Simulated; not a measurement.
Two structures of CH5NO2S, closed shell, reached by relaxing down either side of one saddle point (PBE0-D4/def2-TZVP). Energies are electronic, without zero-point energy. Basis: def2-TZVPP and def2-QZVPP; cores frozen in the correlated methods. Extrapolation: Hartree–Fock as exp(−7.88 √X), correlation as X^−2.97. First:

H1  (-0.622, 0.207, 0.181)
O2  (0.035, 0.507, 0.930)
C3  (1.258, 0.147, 0.659)
O4  (2.109, 0.523, 1.606)
S5  (1.789, -0.677, -0.667)
H6  (-0.671, -0.723, -1.516)
N7  (-1.465, -0.313, -1.024)
H8  (1.604, 0.987, 2.289)
H9  (-2.143, -1.040, -0.836)
H10  (-1.895, 0.381, -1.622)
(Å)

Second:

```xyz
10
angstrom
H -1.5618 0.1504 -0.2203
O 0.1123 0.6349 1.1850
C 1.1920 0.2461 0.8181
O 2.3136 0.4415 1.5268
S 1.5541 -0.6284 -0.6573
H 0.2323 -0.6221 -1.0601
N -1.6222 -0.3330 -1.1116
H 2.0500 0.9250 2.3227
H -2.2547 -1.1161 -1.0088
H -2.0155 0.3016 -1.7946
```

(1) Which bonds change from the first to the second?

(2) Give the saddle point's structure and its height above each. (Judge from chemistry; the value comes from the calculation.)

T1 diagnostic: at most 0.016.

## Answers

(1) CH₂O₂S ([OH][C]([OH])[S]) + NH₃ → CH₂O₂S ([O][C]([OH])[SH]) + NH₃; bonds formed: H1–N7, S5–H6; bonds broken: H1–O2, H6–N7.

(2) By the calculation: 0.229 eV above the first and 0.256 eV above the second (CCSD(T) at an estimated basis limit (MP2 extrapolated from triple and quadruple zeta, plus CCSD(T) − MP2 in triple zeta)).
```json
{"atom": "H1", "x (Å)": "-1.2566", "y (Å)": "0.1735", "z (Å)": "-0.0711"}
{"atom": "O2", "x (Å)": "0.0069", "y (Å)": "0.6019", "z (Å)": "1.0861"}
{"atom": "C3", "x (Å)": "1.1079", "y (Å)": "0.2016", "z (Å)": "0.7062"}
{"atom": "O4", "x (Å)": "2.1830", "y (Å)": "0.4403", "z (Å)": "1.4734"}
{"atom": "S5", "x (Å)": "1.4683", "y (Å)": "-0.6620", "z (Å)": "-0.7420"}
{"atom": "H6", "x (Å)": "-0.2293", "y (Å)": "-0.5832", "z (Å)": "-1.1255"}
{"atom": "N7", "x (Å)": "-1.3938", "y (Å)": "-0.3060", "z (Å)": "-0.9841"}
{"atom": "H8", "x (Å)": "1.8531", "y (Å)": "0.9238", "z (Å)": "2.2444"}
{"atom": "H9", "x (Å)": "-1.9934", "y (Å)": "-1.1172", "z (Å)": "-0.8961"}
{"atom": "H10", "x (Å)": "-1.7460", "y (Å)": "0.3272", "z (Å)": "-1.6914"}
```

Labels in which every atom is bracketed show which atoms are joined, not bond orders.

For scale, one of the runs: CCSD(T)/def2-TZVPP, 236 basis functions, launched by `dft run in.yaml --threads 4 --pin off --events-out ev --progress --plain --max-ram 9574MiB`. The run took 110 s on 4 CPU threads of an Arm Neoverse V2 (shared host), with 4.6 GiB of host memory at its peak.
